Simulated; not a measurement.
**Structure relaxation of ZrH3**

All numbers below come from an electronic-structure code, DFT PBE, scalar-relativistic, plane waves, PAW. Cutoff 420 eV, Γ-centred k mesh, Gaussian smearing, no spin polarisation in the final step.

The start puts ZrH3 on the Na3As structure type (P6_3/mmc, No. 194), with Zr in place of As, H in place of Na, at a guessed volume.

```
Zr H
1.0
     3.51646    0.00000    0.00000
    -1.75823    3.04535    0.00000
     0.00000    0.00000    6.14335
Zr H
2 6
Cartesian
  0.0000 2.0302 1.5358
  1.7582 1.0151 4.6075
  0.0000 0.0000 1.5358
  0.0000 0.0000 4.6075
  0.0000 2.0302 3.5834
  1.7582 1.0151 0.5117
  0.0000 2.0302 5.6316
  1.7582 1.0151 2.5599
```

Cell and atoms relax at zero pressure; the relaxation can't lower the symmetry of the start. After a coarse first stage the cell is made exact in the group found at 0.06 Å.

The zero of energy is the elements' standard structures at the same level (H₂ as a molecule); no fitted shifts are applied.

Problem. Describe the relaxed structure.

Solution. It keeps P6_3/mmc (No. 194). The result has the Na3As structure. Conventional cell: a = 3.439 Å, c = 5.963 Å. Zr has 5 H at 1.99–2.07 Å and 6 H at 2.19 Å; around H on Wyckoff site b (2 atoms of the primitive cell) lie 3 Zr at 1.99 Å and 6 H at 2.19 Å; H on Wyckoff site f (4 atoms of the primitive cell) is coordinated by 1 H at 1.83 Å, 4 Zr at 2.07–2.19 Å and 6 H at 2.19–2.29 Å.

```cif
data_structure
_symmetry_space_group_name_H-M 'P6_3/mmc'
_symmetry_Int_Tables_number 194
_cell_length_a 3.4386
_cell_length_b 3.4386
_cell_length_c 5.9633
_cell_angle_alpha 90.000
_cell_angle_beta 90.000
_cell_angle_gamma 120.000
_cell_volume 61.06
loop_
_atom_site_label
_atom_site_type_symbol
_atom_site_symmetry_multiplicity
_atom_site_Wyckoff_symbol
_atom_site_fract_x
_atom_site_fract_y
_atom_site_fract_z
_atom_site_occupancy
Zr1 Zr 2 c 0.33333 0.66667 0.25000 1
H1 H 2 b 0.00000 0.00000 0.25000 1
H2 H 4 f 0.33333 0.66667 0.59653 1
```

Problem. What are its volume, energy, density and gap?

Solution. The volume per atom is 7.63 Å³ and the density is 5.13 g/cm³. The energy over the elements is -0.40 eV/atom and the gap on the 12×12×6 mesh is 0 eV (a metal).

The final run used a 12×12×6 mesh on its 8-atom cell and 0.10 eV smearing. For metals, differences of a few meV/atom aren't resolved. A structure relaxed within its symmetry needn't be a true minimum.

Cost: 3 runs of about 0.59 core-minutes in all, on Arm Neoverse V2 (shared hosts).